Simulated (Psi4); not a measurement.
A dimer, CH4 ··· Br2 (SMILES C and BrBr); the first 5 atoms form monomer A.

```
7

C      0.0000     0.0000     0.0000
H     -0.2599     0.8724     0.5979
H      0.8874     0.2175    -0.5928
H      0.2009    -0.8443     0.6580
H     -0.8284    -0.2456    -0.6631
Br     1.5334     0.7196    -5.8428
Br     2.1511    -1.4583    -6.3304
```

Question: What interaction energy does SAPT0/jun-cc-pVDZ, frozen core (Psi4) give, and which attractive term is the largest?

Answer: Total -0.05 kcal/mol: electrostatics 0.00, exchange 0.00, induction 0.00, dispersion -0.05. The most attractive term is dispersion.
